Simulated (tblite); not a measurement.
Compound: C5H9P.
SMILES with atom numbers: `[CH2:1]=[CH:2][C@@H:3]1[CH2:4][CH2:5][PH:6]1` (hydrogens: H7, H8 on C1; H9 on C2; H10 on C3; H11, H12 on C4; H13, H14 on C5; H15 on P6)

Cartesian coordinates in Å at the GFN2-xTB level; atoms count from 1:
```xyz
15
C5H9P angstrom
C      2.605    0.342   -0.173
C      1.467   -0.118    0.319
C      0.127    0.252   -0.184
C     -1.002    0.450    0.845
C     -2.117   -0.188    0.010
P     -0.876   -1.117   -1.049
H      2.625    1.047   -0.988
H      3.560    0.033    0.216
H      1.476   -0.833    1.133
H      0.191    1.102   -0.871
H     -0.804   -0.136    1.744
H     -1.172    1.487    1.139
H     -2.645    0.547   -0.599
H     -2.847   -0.792    0.545
H     -0.593   -2.068   -0.051
```

All values are computed: GFN2-xTB (tblite) harmonic vibrations without scaling, gas phase. Errors from tens to a few hundred cm⁻¹ against measured bands are possible. Modes of hydrogen on phosphorus can be 10 to 20 % off. One conformer, not necessarily the lowest.

Harmonic wavenumbers (cm⁻¹): 73.5, 125.5, 238.2, 302.7, 412.9, 524.0, 599.7, 668.6, 723.4, 741.4, 824.3, 851.4, 885.5, 924.1, 971.1, 1002.2, 1014.0, 1027.7, 1094.7, 1134.5, 1155.6, 1191.7, 1206.9, 1240.8, 1286.5, 1309.3, 1415.9, 1445.9, 1486.1, 1695.8, 2213.9, 2932.7, 2965.1, 2978.5, 2985.2, 2998.9, 3036.5, 3101.5, 3129.0.

A = 5764, B = 1957, C = 1598 MHz; mass 100.044 u (most abundant isotopes); point group C1, symmetry number 1.

Problem. Zero-point energy?

Solution. ½Σν̃ = 26958 cm⁻¹ = 77.08 kcal/mol.

Problem. Give the ideal-gas entropy at 350 K and 1 bar in the rigid-rotor, harmonic-oscillator model (classical rotation).

Solution. Translation 40.54, rotation 27.76, vibration 17.94: S = 86.2 cal/(mol K).

Problem. And Cp and H(350 K) − H(0)?

Solution. Cp = 31.46 cal/(mol K), of which vibrations give 23.51 (their classical limit is 39 R = 77.5); H(350 K) − H(0) = 6.35 kcal/mol without the zero-point energy, 3.57 from vibrations.

Problem. What must be added to the electronic energy to get the Gibbs energy at 350 K and 1 bar?

Solution. ZPE + [H(350 K) − H(0)] − T·S = 77.08 + 6.35 − 30.18 = 53.25 kcal/mol.

Problem. How do the functions run with temperature in this model?

Solution. 
```
T (K)  S (cal/(mol K))  Cp (cal/(mol K))  H − H(0) (kcal/mol)  G − H(0) (kcal/mol)  ln q(vib)
  100             61.9              12.9                 1.02                -5.17       0.66
  200             72.5              19.0                 2.59               -11.92       1.85
  300             81.7              27.2                 4.89               -19.63       3.18
  500             99.4              42.6                11.95               -37.76       6.21
  800            122.9              57.2                27.13               -71.22      11.13
 1000            136.4              63.5                39.24               -97.19      14.34
```

q(vib) and H(0) count from the zero-point level.

Hindered rotation and anharmonicity are outside this model. Other conformers, if any are populated, would add a mixing term that is left out. The structure is chiral; the term R ln 2 for an equal mix with its mirror image is left out.
